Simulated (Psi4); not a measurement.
**UM06/aug-cc-pV(T+d)Z (density fitting) run of HO2 (hydroperoxy)**

Aim: the energy difference between two shapes of HO2 (hydroperoxy) at UM06/aug-cc-pV(T+d)Z (density fitting), from 2 runs. 

The calculation is run with Psi4 1.11.

4 further runs of the same task are left out: 2 that didn't finish, 2 set aside as unsound or not needed.

**1. The structure to begin with**

The species is HO2 (3 atoms), meant as a doublet with charge 0. As SMILES, `[O]O`. The shape is that of a GFN2-xTB optimisation.

Bond lengths: O1–O2 1.302 Å, O2–H3 0.983 Å. Angles: O1–O2–H3 108.4°.

**2. The energy at UM06/aug-cc-pV(T+d)Z (density fitting)**

run.py reads:

```python
import psi4

psi4.set_memory('1600 MB')
psi4.set_num_threads(1)
psi4.set_output_file('run.log', False)

molecule = psi4.geometry("""
0 2
O
O 1 1.302373
H 2 0.98305 1 108.4099
""")

psi4.set_options(dict(reference='uks', scf_type='mem_df'))

result, w = psi4.energy('m06/aug-cc-pV(T+d)Z', return_wfn=True)
print(f'm06/aug-cc-pV(T+d)Z energy: {result:.10f} Eh')
```

Started as:

```sh
$ python run.py
```

run.log:

```text
[...]
  Running in cs symmetry.
[...]
  Nuclear repulsion =   32.582958924164600
[...]
  Multiplicity = 2
[...]
  Nalpha       = 9
  Nbeta        = 8
[...]
    Number of basis functions: 115
[...]
   @DF-UKS iter   1:  -150.83230273155223   -3.83729e-01   4.36855e-03 ADIIS/DIIS
[...]
   @DF-UKS iter   9:  -150.88797244629097   -2.56872e-08   3.92334e-07 DIIS
[...]
   @S^2 Observed:                7.541431004E-01
[...]
    Orbital Energies [Eh]
    ---------------------
    Alpha Occupied:
       1Ap   -19.349728     2Ap   -19.311419     3Ap    -1.247229
       4Ap    -0.900626     5Ap    -0.595018     1App   -0.520219
       6Ap    -0.512373     7Ap    -0.323195     2App   -0.313598
    Alpha Virtual:
       8Ap    -0.050718     9Ap     0.005801    10Ap     0.030979
       3App    0.046538    11Ap     0.082310    12Ap     0.084896
       4App    0.092682    13Ap     0.099808    14Ap     0.136987
       5App    0.150054    15Ap     0.169969    16Ap     0.216344
      17Ap     0.258062    18Ap     0.268964    19Ap     0.472125
       6App    0.513699    20Ap     0.523653    21Ap     0.543089
[...]
  @DF-UKS Final Energy:  -150.88797244629097
   => Energetics <=
    Nuclear Repulsion Energy =             32.5829589241646005
    One-Electron Energy =                -271.9851880019788837
    Two-Electron Energy =                 101.3614189013530762
    DFT Exchange-Correlation Energy =     -12.8471622698297612
    Empirical Dispersion Energy =           0.0000000000000000
    VV10 Nonlocal Energy =                  0.0000000000000000
    Total Energy =                       -150.8879724462909735
[...]
 Multipole Moments:
 ------------------------------------------------------------------------------------
     Multipole            Electronic (a.u.)      Nuclear  (a.u.)        Total (a.u.)
 ------------------------------------------------------------------------------------
 L = 1.  Multiply by 2.5417464519 to convert [e a0] to [Debye]
 Dipole X            :         -0.2034997            0.8474339            0.6439342
 Dipole Y            :          0.2877175           -0.8736976           -0.5859801
 Dipole Z            :          0.0000000            0.0000000            0.0000000
 Magnitude           :                                                    0.8706457
[...]
```

On the terminal:

```text
m06/aug-cc-pV(T+d)Z energy: -150.8879724463 Eh
```

Run time: 16 s. Hardware: 1 thread of Intel Xeon Platinum 8175M at 2.50GHz (Skylake/Cascade Lake), shared host; peak memory 0.78 GiB.

**3. The distorted shape**

input.dat reads:

```
memory 1.6 GB

molecule {
  0 2
  O     -0.405494     0.910568    -0.066726
  O     -0.259762    -0.308253    -0.169035
  H      0.530324    -0.615588     0.271142
}

set {
  reference uks
  scf_type  mem_df
}

result, w = energy('m06/aug-cc-pV(T+d)Z', return_wfn=True)
print_variables()
```

Started as:

```sh
$ psi4 input.dat output.dat -n 1
```

output.dat:

```text
[...]
  Running in cs symmetry.
[...]
  Nuclear repulsion =   34.250701830124704
[...]
  Multiplicity = 2
[...]
  Nalpha       = 9
  Nbeta        = 8
[...]
    Number of basis functions: 115
[...]
   @DF-UKS iter   1:  -150.82098721582224   -2.26655e-01   4.61902e-03 ADIIS/DIIS
[...]
   @DF-UKS iter   8:  -150.88145837911506   -5.20574e-07   9.92307e-07 DIIS
[...]
   @S^2 Observed:                7.538126481E-01
[...]
    Orbital Energies [Eh]
    ---------------------
    Alpha Occupied:
       1Ap   -19.349593     2Ap   -19.299184     3Ap    -1.295607
       4Ap    -0.898444     5Ap    -0.609296     1App   -0.543576
       6Ap    -0.525692     7Ap    -0.308307     2App   -0.295884
    Alpha Virtual:
       8Ap    -0.049687     9Ap     0.008389    10Ap     0.030797
       3App    0.043738    11Ap     0.081437    12Ap     0.089024
       4App    0.092789    13Ap     0.100344     5App    0.150991
      14Ap     0.168725    15Ap     0.187617    16Ap     0.225224
      17Ap     0.264212    18Ap     0.287783    19Ap     0.475626
       6App    0.513841    20Ap     0.521529    21Ap     0.533987
[...]
  @DF-UKS Final Energy:  -150.88145837911506
   => Energetics <=
    Nuclear Repulsion Energy =             34.2507018301247044
    One-Electron Energy =                -275.1527503202073035
    Two-Electron Energy =                 102.9149664961337294
    DFT Exchange-Correlation Energy =     -12.8943763851661952
    Empirical Dispersion Energy =           0.0000000000000000
    VV10 Nonlocal Energy =                  0.0000000000000000
    Total Energy =                       -150.8814583791150596
[...]
 Multipole Moments:
 ------------------------------------------------------------------------------------
     Multipole            Electronic (a.u.)      Nuclear  (a.u.)        Total (a.u.)
 ------------------------------------------------------------------------------------
 L = 1.  Multiply by 2.5417464519 to convert [e a0] to [Debye]
 Dipole X            :         -0.1986149            0.8527103            0.6540954
 Dipole Y            :          0.2377115           -0.8403794           -0.6026679
 Dipole Z            :          0.0000000            0.0000000            0.0000000
 Magnitude           :                                                    0.8894096
[...]
```

Wall time 15 s (1 thread of Intel Xeon Platinum 8175M at 2.50GHz (Skylake/Cascade Lake), shared host); peak memory 0.78 GiB.

**4. Outcome**

At UM06/aug-cc-pV(T+d)Z (density fitting):

| quantity | value |
| --- | --- |
| first shape: total energy | -150.88797 Eh |
| first shape: dipole moment | 2.21 D |
| first shape: HOMO energy (highest over α and β) | -7.94 eV |
| first shape: LUMO energy (lowest over α and β) | -3.19 eV |
| first shape: ⟨S²⟩ | 0.754 |
| distorted shape: total energy | -150.88146 Eh |
| distorted shape: dipole moment | 2.26 D |
| distorted shape: HOMO energy (highest over α and β) | -7.57 eV |
| distorted shape: LUMO energy (lowest over α and β) | -2.76 eV |
| distorted shape: ⟨S²⟩ | 0.754 |
| energy change with the atoms displaced | 0.177 eV |

What this shows: With the atoms displaced the energy rises by 0.18 eV (17.1 kJ/mol). The first shape isn't relaxed at this level, so the change isn't measured from a minimum.
